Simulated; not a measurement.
Species: selenium atom, Se (charge 0, triplet).

Basis-set convergence of Hartree-Fock and MP2 correlation energies (hartree) with the program. Correlated levels leave the core frozen unless marked. UHF or UKS for open shells. Spin-orbit coupling is left out. The frozen core is the preceding noble-gas configuration, with the filled d and f shells of earlier blocks. Non-relativistic.

```csv
basis,functions,E(HF),"E(corr, MP2)"
def2-SVP,32,-2399.52973,-0.07436
def2-TZVPP,48,-2399.82719,-0.10012
def2-QZVPP,89,-2399.87465,-0.11018
```

Extrapolating the two largest sets (X = 3 and 4) as X^-3: E(corr) = (64·(-0.11018) - 27·(-0.10012))/37 = -0.1175 Eh, an estimate of the basis-set limit. The largest set recovers 93.8 % of it, the smallest 63.3 %.
